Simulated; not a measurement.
System: hcp Re. Method: HSE06 (PAW).

An unreconstructed slab of the (0001) face, kept at its r²SCAN geometry and not relaxed under HSE06 (forces of up to 0.44 eV/Å remain), has 6 atoms, two equal faces of 6.594 Å² each and an energy of -65212.3319 eV. A bulk cell of 2 atoms with the same orientation and in-plane k mesh has -21738.2164 eV. Energies are extrapolated to zero smearing.

Settings: plane-wave cutoff 500 eV, 12×12×1 k mesh (along the axes of the cell as run), Fermi–Dirac smearing 0.1 eV, scalar-relativistic PAW data made under PBE.

Worked out: γ = (E_slab − N E_bulk per atom)/2A = [-65212.3319 − 6 × (-21738.2164/2)]/(2 × 6.594) = 0.1757 eV/Å². With 16.022 J/m² per eV/Å² this is 2.82 J/m², or 1.16 eV per surface cell and face.

Note: exact exchange on metals is sensitive to the k mesh and can open a false gap; the run warned that its exchange threshold was loose for the stress.
